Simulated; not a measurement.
Candidate structures and what became of them. CH3. Multiplicity 2 throughout.

Calculation: frozen-core CCSD(T)/def2-TZVP, unrestricted.

|  | start | first stationary point | final structure | point group | ΔE (kcal/mol) |
|---|---|---|---|---|---|
| A | trigonal planar | minimum | same bonds, trigonal planar | D3h | 0.0 |
| B | pyramidal, angles summing to 284° | minimum | same bonds, trigonal planar | D3h | 0.0 |
| C | T-shaped | minimum | same bonds, trigonal planar | D3h | 0.0 |

ΔE is the electronic energy of the final structure above the lowest one found. Bonds are judged by distance (1.2 times the sum of covalent radii, 1.32 for bridging hydrogen, 1.5 where pieces are held stiffly; atoms across a flat four-ring of two O, N, S or halogen bridges, and doubly bridged s-block atoms, are not joined). An optimiser finds the nearest stationary point, so a lower structure may exist.
